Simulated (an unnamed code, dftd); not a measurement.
Reaction: C3H7 (SMILES C[CH]C, doublet) → C3H7 (SMILES [CH2]CC, doublet)
Each species at its own B3LYP-D3(BJ)/def2-TZVP minimum (unnamed code).

Wanted: isomerisation energy (enthalpy at 298 K, B3LYP-D3(BJ) rigid-rotor harmonic-oscillator terms), in kcal/mol. Open shells are spin-unrestricted; no spin-orbit coupling. Correlated methods leave the cores frozen. No relativity. Double hybrids freeze cores in their MP2 part.

```json
[
 {"level": "r2SCAN-D3(BJ)/def2-TZVPD", "program": "unnamed code + dftd3", "isomerisation energy (kcal/mol)": "4.6"},
 {"level": "PBE0-D3(BJ)/def2-TZVPD", "program": "unnamed code + dftd3", "isomerisation energy (kcal/mol)": "4.6"},
 {"level": "B2PLYP-D4/def2-TZVPD", "program": "unnamed code + dftd4", "isomerisation energy (kcal/mol)": "3.9"},
 {"level": "MP2/aug-cc-pVDZ", "program": "unnamed code", "isomerisation energy (kcal/mol)": "2.6"},
 {"level": "MP2/cc-pVTZ", "program": "unnamed code", "isomerisation energy (kcal/mol)": "3.0"},
 {"level": "CCSD/aug-cc-pVDZ", "program": "unnamed code", "isomerisation energy (kcal/mol)": "2.7"},
 {"level": "CCSD(T)/aug-cc-pVDZ", "program": "unnamed code", "isomerisation energy (kcal/mol)": "2.7"},
 {"level": "CCSDT(Q)/cc-pVDZ", "program": "unnamed code", "isomerisation energy (kcal/mol)": "3.2"}
]
```
